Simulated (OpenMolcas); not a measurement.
# CH3OS (SMILES [O]CS): a chain of runs

We compute a single-point energy (UHF/ANO-RCC-MB), then the vertical excitations (CASSCF(7,7)/ANO-RCC-VTZP), then the vertical excitations (CASPT2[IPEA 0.15](7,7)/ANO-RCC-VTZP), then the excited states (CASPT2[IPEA 0](7,7)/ANO-RCC-VTZP), then the excited states (MC-PDFT[tOreLYP](7,7)/ANO-RCC-VTZP) of CH3OS. 

Program for the calculation: OpenMolcas 26.06.

1 further run of the same task is left out (it didn't finish).

### 1 The structure to begin with

CH3OS: 6 atoms, total charge 0, spin state doublet. As SMILES, `[O]CS`. The shape is that of a GFN2-xTB optimisation. This is one conformer, not always the lowest.

Bond lengths: O1–C2 1.252 Å, C2–S3 1.936 Å, C2–H4 1.114 Å, C2–H5 1.114 Å, S3–H6 1.331 Å. Angles: O1–C2–S3 116.6°, O1–C2–H4 117.0°, O1–C2–H5 117.0°, S3–C2–H4 99.0°, S3–C2–H5 99.2°, C2–S3–H6 95.4°, H4–C2–H5 105.2°.

### 2 A single-point energy at UHF/ANO-RCC-MB (DKH2) (run 1)

The input, step1.input:

```
&GATEWAY
  Coord
  6
  angstrom
  O        0.748080       0.134510      -1.200400
  C        0.055100      -0.435820      -0.327570
  S       -0.493620       0.642700       1.183040
  H        0.529070      -1.279790       0.222880
  H       -0.942020      -0.818230      -0.644280
  H        0.103390       1.756620       0.766330
  Basis
  ANO-RCC-MB
  Group
  NoSym

&SEWARD

&SCF
  UHF
  Spin
  2
  PrOrbitals
  0
```

The run is started by

```bash
$ export MOLCAS_MEM=1860
$ pymolcas step1.input > step1.log
```

Log:

```text
--- Start Module: gateway ---
[...]
--- Stop Module: gateway /rc=_RC_ALL_IS_WELL_ ---
--- Start Module: seward ---
[...]
      Basis functions           22
--- Stop Module: seward /rc=_RC_ALL_IS_WELL_ ---
[...]
--- Start Module: scf ---
[...]
       Convergence after  17 Iterations
[...]
::    Total SCF energy                               -512.9018384401
[...]
      Total spin, S                                     0.5039585157
[...]
      Total electronic charge=   33.000000
      Total            charge=   -0.000000
[...]
      Dipole Moment (debye):
      Origin of the operator (angstrom)=   -0.0550    0.2719    0.2388
                   X= -5.0094E-02               Y= -1.3159E+00               Z= -6.1473E-01           Total=  1.4533E+00
      Quadrupole Moment (debye*angstrom):
[...]
--- Stop Module: scf /rc=_RC_ALL_IS_WELL_ ---
[...]
```

It took 2.3 s on 1 thread of Arm Neoverse V2, shared host; peak memory 0.38 GiB.

### 3 The excited states at CASSCF(7,7)/ANO-RCC-VTZP (DKH2, RICD fitting, 2 states averaged) (run 2)

The input, step2.inp:

```
* CH3OS CASSCF
&gateway
coord
6
angstrom
O        0.748080       0.134510      -1.200400
C        0.055100      -0.435820      -0.327570
S       -0.493620       0.642700       1.183040
H        0.529070      -1.279790       0.222880
H       -0.942020      -0.818230      -0.644280
H        0.103390       1.756620       0.766330
basis = ANO-RCC-MB
group = NoSym
&seward
&rasscf
fileorb = $CurrDir/step1.UnaOrb
spin = 2
nactel = 7 0 0
inactive = 13
ras2 = 7
ciroot = 2 2 1
orblisting = Nothing
>>> COPY $Project.RunFile RUNFIL1
>>> COPY $Project.RasOrb INPORB
&gateway
coord
6
angstrom
O        0.748080       0.134510      -1.200400
C        0.055100      -0.435820      -0.327570
S       -0.493620       0.642700       1.183040
H        0.529070      -1.279790       0.222880
H       -0.942020      -0.818230      -0.644280
H        0.103390       1.756620       0.766330
basis = ANO-RCC-VTZP
group = NoSym
ricd
&seward
>>> COPY $Project.RunFile RUNFIL2
&expbas
&rasscf
fileorb = $Project.ExpOrb
spin = 2
nactel = 7 0 0
inactive = 13
ras2 = 7
ciroot = 2 2 1
orblisting = Nothing
```

The run is started by

```bash
$ export MOLCAS_MEM=1860
$ pymolcas step2.inp > step2.log
```

Log:

```text
--- Start Module: gateway ---
[...]
      Basis functions           22
[...]
      Number of active orbitals                  7
[...]
      Spin quantum number                      0.5
[...]
      Active orbitals                            7
[...]
      Number of CSFs                           784
[...]
      Number of root(s) required                 2
[...]
      Convergence after 53 iterations
[...]
      Natural orbitals and occupation numbers for root  1
      sym 1:   1.981838   1.001751   1.939928   1.994668   0.004459   0.018655   0.058701
      Natural orbitals and occupation numbers for root  2
      sym 1:   1.983613   1.993414   1.952501   0.999184   0.001408   0.016756   0.053123
      ************************************************************************************************************************
      *                                                    Final results                                                     *
[...]
::    RASSCF root number  1 Total energy:   -512.94832688
::    RASSCF root number  2 Total energy:   -512.94371737
[...]
      Basis functions          136
[...]
--- Start Module: expbas ---
[...]
      Convergence after 24 iterations
[...]
      Natural orbitals and occupation numbers for root  1
      sym 1:   1.979882   0.999371   1.984395   1.982572   0.016832   0.020727   0.016220
      Natural orbitals and occupation numbers for root  2
      sym 1:   1.980481   1.981452   1.998301   0.994148   0.006208   0.020531   0.018880
      ************************************************************************************************************************
      *                                                    Final results                                                     *
[...]
::    RASSCF root number  1 Total energy:   -513.21619820
::    RASSCF root number  2 Total energy:   -513.20680264
[...]
```

It took 29 s on 1 thread of Arm Neoverse V2, shared host; peak memory 0.38 GiB.

### 4 The vertical excitations at CASPT2[IPEA 0.15](7,7)/ANO-RCC-VTZP (DKH2, RICD fitting, ipea shift 0.15 Eh, pt2 variant MS, 2 states averaged) (run 3)

The input, step3.inp:

```
* CH3OS CASPT2
&GATEWAY
Coord
6
angstrom
O        0.748080       0.134510      -1.200400
C        0.055100      -0.435820      -0.327570
S       -0.493620       0.642700       1.183040
H        0.529070      -1.279790       0.222880
H       -0.942020      -0.818230      -0.644280
H        0.103390       1.756620       0.766330
Basis=ANO-RCC-VTZP
Group=NoSym
RICD
&SEWARD
&RASSCF
FileOrb=$CurrDir/step2.RasOrb
Spin=2
Nactel=7 0 0
Inactive=13
Ras2=7
CIRoot=2 2 1
OrbListing=Nothing
PRWF=0.1
&CASPT2
Multistate=all
IPEA=0.15
Imaginary=0.2
```

The run is started by

```bash
$ export MOLCAS_MEM=1860
$ pymolcas step3.inp > step3.log
```

Log:

```text
--- Start Module: gateway ---
[...]
      Basis functions          136
[...]
      Number of active orbitals                  7
[...]
      Spin quantum number                      0.5
[...]
      Active orbitals                            7
[...]
      Number of CSFs                           784
[...]
      Number of root(s) required                 2
[...]
      Convergence after  6 iterations
[...]
      printout of CI-coefficients larger than  0.10 for root  1
      energy=    -513.216195
      conf/sym  1111111     Coeff  Weight
             3  2u22000  -0.98345 0.96717
[...]
      Natural orbitals and occupation numbers for root  1
      sym 1:   1.979883   0.999371   1.984403   1.982573   0.016832   0.020725   0.016215
      Natural orbitals and occupation numbers for root  2
      sym 1:   1.980482   1.981451   1.998303   0.994148   0.006208   0.020528   0.018879
      ************************************************************************************************************************
      *                                                    Final results                                                     *
[...]
::    RASSCF root number  1 Total energy:   -513.21619489
::    RASSCF root number  2 Total energy:   -513.20680595
[...]
      Total electronic charge=   33.000000
      Total            charge=   -0.000000
[...]
      Dipole Moment (debye):
      Origin of the operator (angstrom)=   -0.0550    0.2719    0.2388
                   X=  3.8181E-01               Y= -1.2231E+00               Z= -1.3046E+00           Total=  1.8286E+00
      Quadrupole Moment (debye*angstrom):
[...]
::    CASPT2 Root  1     Total energy:   -513.70118041
::    CASPT2 Root  2     Total energy:   -513.69820958
[...]
::    MS-CASPT2 Root  1     Total energy:   -513.70118049
::    MS-CASPT2 Root  2     Total energy:   -513.69820949
[...]
```

It took 25 s on 1 thread of Arm Neoverse V2, shared host; peak memory 0.24 GiB.

### 5 The vertical excitations at CASPT2[IPEA 0](7,7)/ANO-RCC-VTZP (DKH2, RICD fitting, ipea shift 0 Eh, pt2 variant RMS, 2 states averaged) (run 4)

The input, step4.input:

```
>>> EXPORT MOLCAS_PRINT=2

&gateway
 coord
 6
 angstrom
 O        0.748080       0.134510      -1.200400
 C        0.055100      -0.435820      -0.327570
 S       -0.493620       0.642700       1.183040
 H        0.529070      -1.279790       0.222880
 H       -0.942020      -0.818230      -0.644280
 H        0.103390       1.756620       0.766330
 basis = ANO-RCC-VTZP
 group = NoSym
 ricd

&seward

&rasscf
 fileorb = $CurrDir/step2.RasOrb
 spin = 2
 nactel = 7 0 0
 inactive = 13
 ras2 = 7
 ciroot = 2 2 1
 orblisting = Nothing

&caspt2
 rmultistate = all
 ipea = 0
 imaginary = 0.1

&rassi
 nrofjobiphs = 1 all
 iphnames
 JOBMIX
 ejob
```

The run is started by

```bash
$ export MOLCAS_MEM=1860
$ pymolcas step4.input > step4.log
```

Log:

```text
--- Start Module: gateway ---
[...]
--- Stop Module: gateway /rc=_RC_ALL_IS_WELL_ ---
[...]
      Basis functions          136
[...]
      Number of active orbitals                  7
[...]
      Spin quantum number                      0.5
[...]
      Active orbitals                            7
[...]
      Number of CSFs                           784
[...]
      Number of root(s) required                 2
[...]
      Convergence after  6 iterations
[...]
      printout of CI-coefficients larger than  0.05 for root  1
      energy=    -513.216195
      conf/sym  1111111     Coeff  Weight
             3  2u22000  -0.98345 0.96717
            22  2ud200u   0.05842 0.00341
            62  2u20200   0.05630 0.00317
           227  0u22020  -0.05636 0.00318
[...]
      Natural orbitals and occupation numbers for root  1
      sym 1:   1.979883   0.999371   1.984403   1.982573   0.016832   0.020725   0.016215
      Natural orbitals and occupation numbers for root  2
      sym 1:   1.980482   1.981451   1.998303   0.994148   0.006208   0.020528   0.018879
      ************************************************************************************************************************
      *                                                    Final results                                                     *
[...]
::    RASSCF root number  1 Total energy:   -513.21619489
::    RASSCF root number  2 Total energy:   -513.20680595
[...]
      Total electronic charge=   33.000000
      Total            charge=   -0.000000
[...]
--- Start Module: caspt2 ---
[...]
::    RMS-CASPT2 Root  1     Total energy:   -513.70501646
::    RMS-CASPT2 Root  2     Total energy:   -513.70090653
[...]
--- Stop Module: caspt2 /rc=_RC_ALL_IS_WELL_ ---
[...]
::    RASSI State    1     Total energy:    -513.70501646173057
::    RASSI State    2     Total energy:    -513.70090653029820
[...]
```

Run time: 26 s. Hardware: 1 thread of Arm Neoverse V2, shared host; peak memory 0.24 GiB.

### 6 The excited states at MC-PDFT[tOreLYP](7,7)/ANO-RCC-VTZP (DKH2, RICD fitting, 2 states averaged) (run 5)

The input, step5.inp:

```
&gateway
  coord
  6
  angstrom
  O        0.748080       0.134510      -1.200400
  C        0.055100      -0.435820      -0.327570
  S       -0.493620       0.642700       1.183040
  H        0.529070      -1.279790       0.222880
  H       -0.942020      -0.818230      -0.644280
  H        0.103390       1.756620       0.766330
  basis
  ANO-RCC-VTZP
  group
  NoSym
  ricd

&seward
  gridinput
  Grid=UltraFine
  End of Grid

&rasscf
  fileorb
  $CurrDir/step2.RasOrb
  spin
  2
  nactel
  7 0 0
  inactive
  13
  ras2
  7
  ciroot
  2 2 1
  orblisting
  Nothing
  xmsi

&mcpdft
  ksdft
  T:OreLYP
  mspdft
```

The run is started by

```bash
$ export MOLCAS_MEM=1860
$ pymolcas step5.inp > step5.log
```

Log:

```text
--- Start Module: gateway ---
[...]
      Basis functions          136
[...]
      Number of active orbitals                  7
[...]
      Spin quantum number                      0.5
[...]
      Active orbitals                            7
[...]
      Number of CSFs                           784
[...]
      Number of root(s) required                 2
[...]
      Convergence after  6 iterations
[...]
      printout of CI-coefficients larger than  0.05 for root  1
      energy=    -513.216195
      conf/sym  1111111     Coeff  Weight
             3  2u22000  -0.98345 0.96717
            22  2ud200u   0.05842 0.00341
            62  2u20200   0.05630 0.00317
           227  0u22020  -0.05636 0.00318
[...]
      Natural orbitals and occupation numbers for root  1
      sym 1:   1.979883   0.999371   1.984403   1.982573   0.016832   0.020725   0.016215
      Natural orbitals and occupation numbers for root  2
      sym 1:   1.980482   1.981451   1.998304   0.994148   0.006208   0.020528   0.018879
      ************************************************************************************************************************
      *                                                    Final results                                                     *
[...]
::    RASSCF root number  1 Total energy:   -513.21619488
::    RASSCF root number  2 Total energy:   -513.20680595
[...]
      Total electronic charge=   33.000000
      Total            charge=   -0.000000
[...]
      Dipole Moment (debye):
      Origin of the operator (angstrom)=   -0.0550    0.2719    0.2388
                   X=  3.8214E-01               Y= -1.2232E+00               Z= -1.3044E+00           Total=  1.8286E+00
      Quadrupole Moment (debye*angstrom):
[...]
::    MSPDFT root number  1 Total energy:   -514.35794571
::    MSPDFT root number  2 Total energy:   -514.35756826
[...]
```

Wall time 28 s (1 thread of Arm Neoverse V2, shared host); peak memory 0.14 GiB.

### 7 Outcome

| quantity | value |
| --- | --- |
| run 1, UHF/ANO-RCC-MB: total energy | -512.90184 Eh |
| run 1, UHF/ANO-RCC-MB: dipole moment | 1.45 D |
| run 1, UHF/ANO-RCC-MB: HOMO energy (highest over α and β) | -10.73 eV |
| run 1, UHF/ANO-RCC-MB: LUMO energy (lowest over α and β) | 1.96 eV |
| run 1, UHF/ANO-RCC-MB: ⟨S²⟩ | 0.758 |
| run 2, CASSCF(7,7)/ANO-RCC-VTZP: energy of the lowest of 2 roots | -513.21620 Eh |
| run 2, CASSCF(7,7)/ANO-RCC-VTZP: dipole moment (CASSCF density) | 1.01 D |
| run 2, CASSCF(7,7)/ANO-RCC-VTZP: lowest excitation energy within this active space | 0.26 eV |
| run 3, CASPT2[IPEA 0.15](7,7)/ANO-RCC-VTZP: energy of the lowest of 2 roots | -513.70118 Eh |
| run 3, CASPT2[IPEA 0.15](7,7)/ANO-RCC-VTZP: dipole moment (CASSCF density) | 1.01 D |
| run 3, CASPT2[IPEA 0.15](7,7)/ANO-RCC-VTZP: lowest excitation energy within this active space | 0.08 eV |
| run 4, CASPT2[IPEA 0](7,7)/ANO-RCC-VTZP: energy of the lowest of 2 roots | -513.70502 Eh |
| run 4, CASPT2[IPEA 0](7,7)/ANO-RCC-VTZP: dipole moment (CASSCF density) | 1.01 D |
| run 4, CASPT2[IPEA 0](7,7)/ANO-RCC-VTZP: lowest excitation energy within this active space | 0.11 eV |
| run 5, MC-PDFT[tOreLYP](7,7)/ANO-RCC-VTZP: energy of the lowest of 2 roots | -514.35795 Eh |
| run 5, MC-PDFT[tOreLYP](7,7)/ANO-RCC-VTZP: lowest excitation energy within this active space | 0.01 eV |

**Reading.** Mulliken charges (run 1, UHF/ANO-RCC-MB) run from -0.23 on O1 to +0.23 on H4; they depend strongly on the basis. The orbitals (run 2, CASSCF(7,7)/ANO-RCC-VTZP) are averaged over several states, so each root lies above its own optimum (it can stand above Hartree-Fock), and forces and dipoles share that bias. The orbitals (run 3, CASPT2[IPEA 0.15](7,7)/ANO-RCC-VTZP) are averaged over several states, so each root lies above its own optimum (it can stand above Hartree-Fock), and forces and dipoles share that bias. The orbitals (run 4, CASPT2[IPEA 0](7,7)/ANO-RCC-VTZP) are averaged over several states, so each root lies above its own optimum (it can stand above Hartree-Fock), and forces and dipoles share that bias.
